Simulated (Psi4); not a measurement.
**OH− (hydroxide): M06-L/aug-cc-pVTZ**

Aim: the energy change on altering one bond length of OH− (hydroxide) at M06-L/aug-cc-pVTZ, from 2 runs. 

The calculation is run with Psi4 1.11.

2 further runs of the same task are left out: 2 set aside as unsound or not needed.

### 1 The system as given

OH−: 2 atoms, total charge -1, spin state singlet. As SMILES, `[OH-]`. Geometry: relaxed at PBE0-D4/def2-TZVPD.

Bond lengths: O1–H2 0.964 Å.

### 2 Energy and forces at M06-L/aug-cc-pVTZ

The input, job.py:

```python
import psi4

psi4.set_memory('1600 MB')
psi4.set_num_threads(1)
psi4.core.set_output_file('output.dat', False)

m = psi4.geometry("""
-1 1
O
H 1 0.963549
symmetry c1
no_reorient
no_com
""")

options = {'basis': 'aug-cc-pVTZ', 'puream': True, 'e_convergence': 1e-09, 'd_convergence': 1e-08, 'scf_type': 'pk', 'dft_radial_points': 99, 'dft_spherical_points': 590}
psi4.set_options(options)

e, wfn = psi4.gradient("m06-l", molecule=m, return_wfn=True)
psi4.oeprop(wfn, "MULLIKEN_CHARGES", "DIPOLE", "QUADRUPOLE")
print('gradient / Eh bohr^-1')
print(e.np.round(6))
print(f'energy = {wfn.energy():.10f} Eh')
for k, v in sorted(psi4.core.scalar_variables().items()):
    print(f'{k:45s} {v:18.10f}')
```

The run is started by

```bash
python job.py
```

output.dat:

```text
[...]
  Running in c1 symmetry.
[...]
  Nuclear repulsion =    4.393567618626557
[...]
  Multiplicity = 1
[...]
  Nalpha       = 5
  Nbeta        = 5
[...]
    Number of basis functions: 69
[...]
   @RKS iter   1:   -75.43482751013802   -8.11427e-02   1.38912e-02 DIIS/ADIIS
[...]
   @RKS iter  13:   -75.80617550112115   -6.82121e-13   2.67158e-09 DIIS
[...]
    Orbital Energies [Eh]
    ---------------------
    Doubly Occupied:
       1A    -18.611309     2A     -0.568748     3A     -0.058134
       4A      0.083187     5A      0.083187
[...]
  @RKS Final Energy:   -75.80617550112115
   => Energetics <=
    Nuclear Repulsion Energy =              4.3935676186265571
    One-Electron Energy =                -116.3732139793750378
    Two-Electron Energy =                  45.2811916466904378
    DFT Exchange-Correlation Energy =      -9.1077207870631067
    Empirical Dispersion Energy =           0.0000000000000000
    VV10 Nonlocal Energy =                  0.0000000000000000
    Total Energy =                        -75.8061755011211460
[...]
  -Total Gradient:
     Atom            X                  Y                   Z
    ------   -----------------  -----------------  -----------------
       1       -0.000000000000     0.000000000000    -0.001761079123
       2        0.000000000000     0.000000000000     0.001756479903
[...]
 Multipole Moments:
 ------------------------------------------------------------------------------------
     Multipole            Electronic (a.u.)      Nuclear  (a.u.)        Total (a.u.)
 ------------------------------------------------------------------------------------
 L = 1.  Multiply by 2.5417464519 to convert [e a0] to [Debye]
 Dipole X            :         -0.0000000            0.0000000           -0.0000000
 Dipole Y            :          0.0000000            0.0000000            0.0000000
 Dipole Z            :         -0.4537577            0.8494810            0.3957234
 Magnitude           :                                                    0.3957234
 L = 2.  Multiply by 1.3450342976 to convert [e a0^2] to [Debye ang]
 Quadrupole XX       :         -7.9226069            0.0000000           -7.9226069
 Quadrupole XY       :          0.0000000            0.0000000            0.0000000
[...]
  Mulliken Charges: (a.u.)
   Center  Symbol    Alpha    Beta     Spin     Total
       1     O     4.60180  4.60180  0.00000 -1.20360
       2     H     0.39820  0.39820  0.00000  0.20360
   Total alpha =  5.00000, Total beta =  5.00000, Total charge = -1.00000
```

On the terminal:

```text
gradient / Eh bohr^-1
[[-0.        0.       -0.001761]
 [ 0.        0.        0.001756]]
energy = -75.8061755011 Eh
CURRENT ENERGY                                    -75.8061755011
CURRENT REFERENCE ENERGY                          -75.8061755011
DD SOLVATION ENERGY                                 0.0000000000
DFT FUNCTIONAL TOTAL ENERGY                       -75.8061755011
DFT TOTAL ENERGY                                  -75.8061755011
DFT VV10 ENERGY                                     0.0000000000
DFT XC ENERGY                                      -9.1077207871
GRID ELECTRONS ALPHA                                5.0000000047
GRID ELECTRONS BETA                                 5.0000000047
GRID ELECTRONS TOTAL                               10.0000000095
NUCLEAR REPULSION ENERGY                            4.3935676186
ONE-ELECTRON ENERGY                              -116.3732139794
PCM POLARIZATION ENERGY                             0.0000000000
PE ENERGY                                           0.0000000000
SCF ITERATION ENERGY                              -75.8061755011
SCF ITERATIONS                                     13.0000000000
SCF TOTAL ENERGY                                  -75.8061755011
TWO-ELECTRON ENERGY                                45.2811916467
XC GRID RADIAL POINTS                              99.0000000000
XC GRID SPHERICAL POINTS                          590.0000000000
XC GRID TOTAL POINTS                           114710.0000000000
```

It took 6.9 s on 1 thread of Intel Xeon 6975P-C (Granite Rapids), shared host; peak memory 0.83 GiB.

### 3 The distorted shape at the same level

The input, ho.json:

```json
{
  "schema_name": "qcschema_input",
  "schema_version": 1,
  "molecule": {
    "schema_name": "qcschema_molecule",
    "schema_version": 2,
    "symbols": ["O", "H"],
    "geometry": [1.55634064, -0.49812047, 0.80311471, -0.77818922, 0.2490659, -0.4015668],
    "molecular_charge": -1,
    "molecular_multiplicity": 1,
    "fix_symmetry": "c1",
    "fix_com": true,
    "fix_orientation": true
  },
  "driver": "gradient",
  "model": {
    "method": "m06-l",
    "basis": "aug-cc-pVTZ"
  },
  "keywords": {
    "reference": "rks",
    "puream": true,
    "e_convergence": 1e-09,
    "d_convergence": 1e-08,
    "scf_type": "pk",
    "dft_radial_points": 99,
    "dft_spherical_points": 590,
    "scf_properties": ["QUADRUPOLE", "MULLIKEN_CHARGES", "LOWDIN_CHARGES"]
  }
}
```

The run is started by

```bash
psi4 --qcschema ho.json -n 1 --memory 1600MB
```

stdout:

```text
[...]
  Running in c1 symmetry.
[...]
  Nuclear repulsion =    2.929091603826815
[...]
  Multiplicity = 1
[...]
  Nalpha       = 5
  Nbeta        = 5
[...]
    Number of basis functions: 69
[...]
   @RKS iter   1:   -75.27965647832595   -5.98025e-02   1.43711e-02 DIIS/ADIIS
[...]
   @RKS iter  14:   -75.72620309364798   -2.18847e-12   2.36806e-09 DIIS
[...]
    Orbital Energies [Eh]
    ---------------------
    Doubly Occupied:
       1A    -18.663946     2A     -0.521452     3A     -0.035094
       4A      0.071134     5A      0.071134
[...]
  @RKS Final Energy:   -75.72620309364798
   => Energetics <=
    Nuclear Repulsion Energy =              2.9290916038268149
    One-Electron Energy =                -113.3525183831206675
    Two-Electron Energy =                  43.6482542554251722
    DFT Exchange-Correlation Energy =      -8.9510305697793004
    Empirical Dispersion Energy =           0.0000000000000000
    VV10 Nonlocal Energy =                  0.0000000000000000
    Total Energy =                        -75.7262030936479817
[...]
 Multipole Moments:
 ------------------------------------------------------------------------------------
     Multipole            Electronic (a.u.)      Nuclear  (a.u.)        Total (a.u.)
 ------------------------------------------------------------------------------------
 L = 1.  Multiply by 2.5417464519 to convert [e a0] to [Debye]
 Dipole X            :        -13.0476493           11.6725359           -1.3751134
 Dipole Y            :          4.1760150           -3.7358979            0.4401171
 Dipole Z            :         -6.7329474            6.0233509           -0.7095965
 Magnitude           :                                                    1.6087782
 L = 2.  Multiply by 1.3450342976 to convert [e a0^2] to [Debye ang]
 Quadrupole XX       :        -29.2458534           19.9831480           -9.2627054
 Quadrupole XY       :          6.7747754           -6.3957814            0.3789939
[...]
  Mulliken Charges: (a.u.)
   Center  Symbol    Alpha    Beta     Spin     Total
       1     O     4.40264  4.40264  0.00000 -0.80528
       2     H     0.59736  0.59736  0.00000 -0.19472
   Total alpha =  5.00000, Total beta =  5.00000, Total charge = -1.00000
  Lowdin Charges: (a.u.)
   Center  Symbol    Alpha    Beta     Spin     Total
       1     O     4.26988  4.26988  0.00000 -0.53976
       2     H     0.73012  0.73012  0.00000 -0.46024
  Total alpha =  5.00000, Total beta =  5.00000, Total charge = -1.00000
[...]
  -Total Gradient:
     Atom            X                  Y                   Z
    ------   -----------------  -----------------  -----------------
       1        0.083551832772    -0.026741483031     0.043115039902
       2       -0.083551642511     0.026741422136    -0.043114941722
[...]
```

The result, in JSON:

```text
{
 "driver": "gradient",
 "model": {
  "method": "m06-l",
  "basis": "aug-cc-pVTZ"
 },
 "success": true,
 "return_result": [0.08355183277175324, -0.02674148303056882, 0.04311503990219891, -0.0835516425105603, 0.0267414221358657, -0.04311494172218733],
 "properties": {
  "calcinfo_nbasis": 69,
  "calcinfo_nmo": 69,
  "calcinfo_nalpha": 5,
  "calcinfo_nbeta": 5,
  "calcinfo_natom": 2,
  "nuclear_repulsion_energy": 2.929091603826815,
  "return_energy": -75.72620309364798,
  "return_gradient": [0.08355183277175324, -0.02674148303056882, 0.04311503990219891, -0.0835516425105603, 0.0267414221358657, -0.04311494172218733],
  "scf_one_electron_energy": -113.35251838312067,
  "scf_two_electron_energy": 43.64825425542517,
  "scf_xc_energy": -8.9510305697793,
  "scf_dipole_moment": [-1.3751134226773782, 0.4401171396605399, -0.709596489668753],
  "scf_total_energy": -75.72620309364798,
  "scf_total_gradient": [0.08355183277175324, -0.02674148303056882, 0.04311503990219891, -0.0835516425105603, 0.0267414221358657, -0.04311494172218733],
  "scf_iterations": 14
 }
}
```

Wall time 7.2 s (1 thread of Intel Xeon 6975P-C (Granite Rapids), shared host); peak memory 0.84 GiB.

### 4 Summary of results

At M06-L/aug-cc-pVTZ:

| quantity | value |
| --- | --- |
| first shape: total energy | -75.80618 Eh |
| first shape: HOMO energy | 2.26 eV |
| first shape: LUMO energy | 4.14 eV |
| first shape: HOMO–LUMO gap (to an unbound level, set by the basis) | 1.88 eV |
| first shape: largest force on an atom | 0.091 eV/Å |
| distorted shape: total energy | -75.72620 Eh |
| distorted shape: HOMO energy | 1.94 eV |
| distorted shape: LUMO energy | 3.91 eV |
| distorted shape: HOMO–LUMO gap (to an unbound level, set by the basis) | 1.97 eV |
| distorted shape: largest force on an atom | 5.026 eV/Å |
| energy change with the O1–H2 bond stretched from 0.964 to 1.445 Å | 2.176 eV |

With the O1–H2 bond stretched from 0.964 to 1.445 Å the energy rises by 2.18 eV (50 kcal/mol). The first shape isn't relaxed at this level, so the change isn't measured from a minimum. The HOMO (first shape) lies at positive energy, 2.26 eV, as semi-local functionals often give for anions; only total energies tell whether the electron is bound. The HOMO (distorted shape) lies at positive energy, 1.94 eV, as semi-local functionals often give for anions; only total energies tell whether the electron is bound.
